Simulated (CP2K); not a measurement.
**BH3F− (SMILES [H][B-]([H])([H])F): SCS-MP2/6-31G (lebedev grid 302, ngrids 5, radial grid 150)**

What is the vertical electron affinity of BH3F− at SCS-MP2/6-31G (lebedev grid 302, ngrids 5, radial grid 150)? 

The results are computed with CP2K 2026.2.

2 further runs of the same task are left out: 2 set aside as unsound or not needed.

## 1. The structure to begin with

BH3F− has 5 atoms, charge -1, and is taken as a singlet. As SMILES, `[H][B-]([H])([H])F`. Geometry: relaxed at GFN2-xTB.

Bond lengths: B1–F2 1.447 Å, B1–H3 1.227 Å, B1–H4 1.228 Å, B1–H5 1.226 Å. Angles: F2–B1–H3 108.4°, F2–B1–H4 108.4°, F2–B1–H5 108.4°, H3–B1–H4 110.5°, H3–B1–H5 110.6°, H4–B1–H5 110.5°.

## 2. A single-point energy at SCS-MP2/6-31G (lebedev grid 302, ngrids 5, radial grid 150)

File molecule.inp:

```
&GLOBAL
    PROJECT_NAME molecule
    RUN_TYPE ENERGY
    PRINT_LEVEL MEDIUM
&END GLOBAL

&FORCE_EVAL
    METHOD QS
    &DFT
        BASIS_SET_FILE_NAME ./6_31g.basis
        POTENTIAL_FILE_NAME POTENTIAL
        CHARGE -1
        ! Quickstep
        &QS
            METHOD GAPW
            EPS_DEFAULT 1.0E-10
        &END QS
        &MGRID
            CUTOFF 280
            REL_CUTOFF 50
            NGRIDS 5
        &END MGRID
        ! no periodic images
        &POISSON
            PERIODIC NONE
            POISSON_SOLVER WAVELET
        &END POISSON
        &SCF
            SCF_GUESS ATOMIC
            EPS_SCF 1.0E-06
            MAX_SCF 50
            &OT
                MINIMIZER DIIS
                PRECONDITIONER FULL_SINGLE_INVERSE
            &END OT
            &OUTER_SCF
                EPS_SCF 1.0E-06
                MAX_SCF 5
            &END OUTER_SCF
        &END SCF
        ! exchange and correlation
        &XC
            &XC_FUNCTIONAL NONE
            &END XC_FUNCTIONAL
            &HF
                FRACTION 1
                &SCREENING
                    EPS_SCHWARZ 1.0E-09
                &END SCREENING
                &MEMORY
                    MAX_MEMORY 1050
                &END MEMORY
            &END HF
            &WF_CORRELATION
                &MP2
                    METHOD DIRECT_CANONICAL
                &END MP2
                SCALE_S 1.2
                SCALE_T 0.333333
                MEMORY 900
            &END WF_CORRELATION
        &END XC
        ! extra output
        &PRINT
            &MOMENTS
                PERIODIC F
                REFERENCE COM
                MAX_MOMENT 1
            &END MOMENTS
            &MO_CUBES
                NLUMO 1
                NHOMO -1
                WRITE_CUBE F
            &END MO_CUBES
            &HIRSHFELD OFF
            &END HIRSHFELD
        &END PRINT
    &END DFT
    ! atoms, cell and kinds
    &SUBSYS
        &CELL
            ABC 12 12 12
            PERIODIC NONE
        &END CELL
        &COORD
            B     -0.000350     0.000360    -0.057130
            F      0.012500    -0.020940     1.389230
            H      1.160070     0.011720    -0.454270
            H     -0.590550     1.012650    -0.424140
            H     -0.581670    -1.003790    -0.453700
        &END COORD
        &TOPOLOGY
            &CENTER_COORDINATES
            &END CENTER_COORDINATES
        &END TOPOLOGY
        &KIND B
            BASIS_SET 6-31G
            POTENTIAL ALL
            LEBEDEV_GRID 302
            RADIAL_GRID 150
        &END KIND
        &KIND F
            BASIS_SET 6-31G
            POTENTIAL ALL
            LEBEDEV_GRID 302
            RADIAL_GRID 150
        &END KIND
        &KIND H
            BASIS_SET 6-31G
            POTENTIAL ALL
            LEBEDEV_GRID 302
            RADIAL_GRID 150
        &END KIND
    &END SUBSYS
&END FORCE_EVAL
```

Started as:

```sh
$ OMP_NUM_THREADS=1 cp2k.psmp molecule.inp > molecule.out
```

What it wrote:

```text
CP2K| version string:                                       CP2K version 2026.2
[...]
 GLOBAL| Method name                                                        CP2K
[...]
 GLOBAL| Run type                                                         ENERGY
[...]
 DFT| Spin restricted Kohn-Sham (RKS) calculation                            RKS
 DFT| Multiplicity                                                             1
[...]
 DFT| Charge                                                                  -1
[...]
 QS| Method:                                                                GAPW
[...]
 QS| Density cutoff [a.u.]:                                                140.0
[...]
 QS| Relative density cutoff [a.u.]:                                        25.0
[...]
                             - Atoms:                                          5
[...]
                             - Spherical basis functions:                     24
[...]
 Number of electrons:                                                         18
[...]
     1 OT DIIS     0.80E-01    1.4     0.37758304      -125.2912644308 -1.25E+02
[...]
    42 OT DIIS     0.80E-01    0.6     0.00000081      -125.8566812120 -3.50E-12
  *** SCF run converged in    42 steps ***
[...]
  Overlap energy of the core charge distribution:               0.00000819687993
  Self energy of the core charge distribution:               -125.04714937021326
  Core Hamiltonian energy:                                     -9.34521387645681
  Hartree energy:                                              29.09250924605334
  Exchange-correlation energy:                                  0.00000000000000
  Hartree-Fock Exchange energy:                               -15.31288902050535
[...]
                     Mulliken Population Analysis
 #  Atom  Element  Kind  Atomic population                           Net charge
       1     B        1          4.469002                              0.530998
       2     F        2          9.617529                             -0.617529
       3     H        3          1.304385                             -0.304385
       4     H        3          1.304809                             -0.304809
       5     H        3          1.304275                             -0.304275
 # Total charge                             18.000000                 -1.000000
[...]
  Dipole moment [Debye]
    X=  0.1957587E-01 Y= -0.3509619E-01 Z=  0.1977898E+01  Total=      1.9783058
[...]
 HOMO - LUMO gap [eV] :   18.453113
[...]
 ENERGY| Total FORCE_EVAL ( QS ) energy [hartree]           -126.050214385760910
[...]
```

Wall time 61 s (1 thread of Arm Neoverse V2, shared host); peak memory 0.72 GiB.

## 3. Doublet [BH3F]2−

File calc.inp:

```
&FORCE_EVAL
 METHOD QUICKSTEP
 &DFT
  BASIS_SET_FILE_NAME ./6_31g.basis
  POTENTIAL_FILE_NAME POTENTIAL
  CHARGE -2
  MULTIPLICITY 2
  UKS T
  &QS
   METHOD GAPW
   EPS_DEFAULT 1.0E-10
  &END
  &MGRID
   CUTOFF 280
   REL_CUTOFF 50
   NGRIDS 5
  &END
  &POISSON
   PERIODIC NONE
   POISSON_SOLVER WAVELET
  &END
  &SCF
   SCF_GUESS ATOMIC
   EPS_SCF 1.0E-06
   MAX_SCF 40
   &OT
    MINIMIZER CG
    PRECONDITIONER FULL_ALL
   &END
   &OUTER_SCF
    EPS_SCF 1.0E-06
    MAX_SCF 8
   &END
  &END
  &XC
   &XC_FUNCTIONAL NONE
   &END
   &HF
    FRACTION 1
    &SCREENING
     EPS_SCHWARZ 1.0E-09
    &END
    &MEMORY
     MAX_MEMORY 1050
    &END
   &END
   &WF_CORRELATION
    &MP2
     METHOD DIRECT_CANONICAL
    &END
    SCALE_S 1.2
    SCALE_T 0.333333
    MEMORY 900
   &END
  &END
  &PRINT
   &MOMENTS
    PERIODIC F
    REFERENCE COM
    MAX_MOMENT 1
   &END
   &MO_CUBES
    NLUMO 1
    NHOMO -1
    WRITE_CUBE F
   &END
   &HIRSHFELD OFF
   &END
  &END
 &END
 &SUBSYS
  &CELL
   ABC 12 12 12
   PERIODIC NONE
  &END
  &COORD
   B     -0.000350     0.000360    -0.057130
   F      0.012500    -0.020940     1.389230
   H      1.160070     0.011720    -0.454270
   H     -0.590550     1.012650    -0.424140
   H     -0.581670    -1.003790    -0.453700
  &END
  &TOPOLOGY
   &CENTER_COORDINATES
   &END
  &END
  &KIND B
   BASIS_SET 6-31G
   POTENTIAL ALL
   LEBEDEV_GRID 302
   RADIAL_GRID 150
  &END
  &KIND F
   BASIS_SET 6-31G
   POTENTIAL ALL
   LEBEDEV_GRID 302
   RADIAL_GRID 150
  &END
  &KIND H
   BASIS_SET 6-31G
   POTENTIAL ALL
   LEBEDEV_GRID 302
   RADIAL_GRID 150
  &END
 &END
&END
&GLOBAL
 PROJECT calc
 RUN_TYPE ENERGY
 PRINT_LEVEL MEDIUM
&END
```

Started as:

```sh
$ OMP_NUM_THREADS=1 cp2k.psmp -i calc.inp > calc.out 2>&1
```

What it wrote:

```text
CP2K| version string:                                       CP2K version 2026.2
[...]
 GLOBAL| Method name                                                        CP2K
[...]
 GLOBAL| Run type                                                         ENERGY
[...]
 DFT| Spin unrestricted (spin-polarized) Kohn-Sham calculation               UKS
 DFT| Multiplicity                                                             2
[...]
 DFT| Charge                                                                  -2
[...]
 QS| Method:                                                                GAPW
[...]
 QS| Density cutoff [a.u.]:                                                140.0
[...]
 QS| Relative density cutoff [a.u.]:                                        25.0
[...]
                             - Atoms:                                          5
[...]
                             - Spherical basis functions:                     24
[...]
 Number of electrons:                                                         10
[...]
     1 OT CG       0.15E+00    1.5     0.06702601      -124.7710696094 -1.25E+02
[...]
    15 OT CG       0.51E+00    0.8     0.00000066      -125.3654560988 -1.74E-10
  *** SCF run converged in    15 steps ***
[...]
  Overlap energy of the core charge distribution:               0.00000819687993
  Self energy of the core charge distribution:               -125.04714937021326
  Core Hamiltonian energy:                                     -9.01277698913150
  Hartree energy:                                              29.51266191314885
  Exchange-correlation energy:                                  0.00000000000000
  Hartree-Fock Exchange energy:                               -15.53077682728497
[...]
                     Mulliken Population Analysis
 #  Atom  Element  Kind  Atomic population (alpha,beta) Net charge  Spin moment
       1     B        1         3.027639     1.978055    -0.005694     1.049584
       2     F        2         4.776472     4.818788    -0.595260    -0.042316
       3     H        3         0.731800     0.734332    -0.466131    -0.002532
       4     H        3         0.732454     0.734564    -0.467018    -0.002110
       5     H        3         0.731635     0.734262    -0.465896    -0.002627
 # Total charge and spin       10.000000     9.000000    -2.000000     1.000000
[...]
  Dipole moment [Debye]
    X=  0.5959674E-01 Y= -0.1021872E+00 Z=  0.6423445E+01  Total=      6.4245339
[...]
 HOMO - LUMO gap [eV] :   18.773581
[...]
 ENERGY| Total FORCE_EVAL ( QS ) energy [hartree]           -125.560657066112540
[...]
```

Run time: 25 s. Hardware: 1 thread of Arm Neoverse V2, shared host; peak memory 0.77 GiB.

## 4. Summary of results

Level: SCS-MP2/6-31G (lebedev grid 302, ngrids 5, radial grid 150).

```
                                                                    quantity          value
                                                 singlet BH3F−: total energy  -126.05021 Eh
                          singlet BH3F−: HOMO energy (Hartree–Fock orbitals)       -4.74 eV
                          singlet BH3F−: LUMO energy (Hartree–Fock orbitals)       13.71 eV
        singlet BH3F−: HOMO–LUMO gap (to an unbound level, set by the basis)       18.45 eV
                                           singlet BH3F−: correlation energy     -193.5 mEh
                                              doublet [BH3F]2−: total energy  -125.56066 Eh
doublet [BH3F]2−: HOMO energy (Hartree–Fock orbitals) (highest over α and β)       13.00 eV
 doublet [BH3F]2−: LUMO energy (Hartree–Fock orbitals) (lowest over α and β)       21.55 eV
                                        doublet [BH3F]2−: correlation energy     -195.2 mEh
                         doublet [BH3F]2−: ⟨S²⟩ of the reference determinant          0.753
                         vertical electron affinity (to the doublet dianion)     -13.322 eV
```

What this shows: The dianion lies 13.32 eV (307 kcal/mol) above the anion: the electron isn't bound at this level, and such a value depends on the basis. Without diffuse functions anions come out too high. The HOMO (doublet [BH3F]2−) lies at positive energy, 13.00 eV: the electron is unbound at this level or held by a compact basis; values depend on the basis.
